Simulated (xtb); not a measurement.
xtb input (GFN2-xTB):

```bash
xtb mol.xyz --gfn 2 --sp --chrg 1 --uhf 0
```
mol.xyz:
```
10

C      0.02216329     1.27259407    -0.25454176
O      0.03476913     0.00145880     0.52664644
C      0.00976330    -1.27429895    -0.24666827
H      0.07084685     2.06943035     0.48062170
H      0.91860218     1.24270488    -0.86432977
H     -0.88570640     1.30663167    -0.85134996
H      0.05070786    -2.06701103     0.49340913
H     -0.89841275    -1.30318417    -0.84328195
H      0.90643236    -1.25691049    -0.85660244
H     -0.63218269     0.00689771     1.23562197
```

End of the output:

```
         :::::::::::::::::::::::::::::::::::::::::::::::::::::
         ::                     SUMMARY                     ::
         :::::::::::::::::::::::::::::::::::::::::::::::::::::
         :: total energy             -11.425653954864 Eh    ::
         :: gradient norm              0.043389741845 Eh/a0 ::
         :: HOMO-LUMO gap              8.857830107037 eV    ::
         ::.................................................::
         :: SCC energy               -11.552438983305 Eh    ::
         :: -> isotropic ES            0.108444441057 Eh    ::
         :: -> anisotropic ES         -0.004538616612 Eh    ::
         :: -> anisotropic XC          0.008551296408 Eh    ::
         :: -> dispersion             -0.002412799713 Eh    ::
         :: repulsion energy           0.126785028442 Eh    ::
         :: add. restraining           0.000000000000 Eh    ::
         :: total charge               1.000000000000 e     ::
         :::::::::::::::::::::::::::::::::::::::::::::::::::::

           -------------------------------------------------
          |                Property Printout                |
           -------------------------------------------------

    * Orbital Energies and Occupations

         #    Occupation            Energy/Eh            Energy/eV
      -------------------------------------------------------------
         1        2.0000           -0.9843658             -26.7860
         2        2.0000           -0.9007789             -24.5114
         3        2.0000           -0.8877620             -24.1572
         4        2.0000           -0.8260981             -22.4793
         5        2.0000           -0.7855280             -21.3753
         6        2.0000           -0.7718019             -21.0018
         7        2.0000           -0.7041098             -19.1598
         8        2.0000           -0.7013092             -19.0836
         9        2.0000           -0.6963518             -18.9487
        10        2.0000           -0.6757237             -18.3874 (HOMO)
        11                         -0.3502045              -9.5295 (LUMO)
        12                         -0.2155659              -5.8658
        13                         -0.1213353              -3.3017
        14                         -0.0753275              -2.0498
        15                         -0.0488345              -1.3289
Note: The following floating-point exceptions are signalling: IEEE_UNDERFLOW_FLAG IEEE_DENORMAL
normal termination of xtb
        16                          0.0075209               0.2047
        17                          0.0225792               0.6144
        18                          0.0269483               0.7333
        19                          0.0271764               0.7395
      -------------------------------------------------------------
                  HL-Gap            0.3255193 Eh            8.8578 eV
             Fermi-level           -0.5129641 Eh          -13.9585 eV

     #   Z          covCN         q      C6AA      α(0)
     1   6 C        3.613    -0.032    21.668     6.719
     2   8 O        2.477    -0.122    16.127     5.424
     3   6 C        3.613    -0.032    21.668     6.719
     4   1 H        0.925     0.138     1.474     1.899
     5   1 H        0.925     0.143     1.442     1.878
     6   1 H        0.925     0.122     1.595     1.975
     7   1 H        0.925     0.138     1.474     1.899
     8   1 H        0.925     0.122     1.595     1.975
     9   1 H        0.925     0.143     1.442     1.878
    10   1 H        0.804     0.381     0.521     1.134

 Mol. C6AA /au·bohr⁶  :        455.848655
 Mol. C8AA /au·bohr⁸  :       9212.829818
 Mol. α(0) /au        :         31.498611

Wiberg/Mayer (AO) data.
largest (>0.10) Wiberg bond orders for each atom

 ---------------------------------------------------------------------------
     #   Z sym  total        # sym  WBO       # sym  WBO       # sym  WBO
 ---------------------------------------------------------------------------
     1   6 C    3.809 --     6 H    0.975     5 H    0.969     4 H    0.967
                             2 O    0.869
     2   8 O    2.590 --     3 C    0.869     1 C    0.869    10 H    0.834
     3   6 C    3.809 --     8 H    0.975     9 H    0.969     7 H    0.967
                             2 O    0.869
     4   1 H    0.981 --     1 C    0.967
     5   1 H    0.980 --     1 C    0.969
     6   1 H    0.985 --     1 C    0.975
     7   1 H    0.981 --     3 C    0.967
     8   1 H    0.985 --     3 C    0.975
     9   1 H    0.980 --     3 C    0.969
    10   1 H    0.855 --     2 O    0.834
 ---------------------------------------------------------------------------

Topologies differ in total number of bonds
Writing topology from bond orders to xtbtopo.mol

molecular dipole:
                 x           y           z       tot (Debye)
 q only:       -0.354       0.002       0.197
   full:       -0.538       0.004       0.367       1.655
molecular quadrupole (traceless):
                xx          xy          yy          xz          yz          zz
 q only:       -3.151       0.030       4.101      -1.771      -0.007      -0.951
  q+dip:       -1.492       0.008       1.673      -2.270       0.005      -0.180
   full:       -2.316       0.017       2.646      -2.324       0.002      -0.330

           -------------------------------------------------
          | TOTAL ENERGY              -11.425653954864 Eh   |
          | GRADIENT NORM               0.043389741845 Eh/α |
          | HOMO-LUMO GAP               8.857830107037 eV   |
           -------------------------------------------------

------------------------------------------------------------------------
------------------------------------------------------------------------
 total:
 SCF:
```
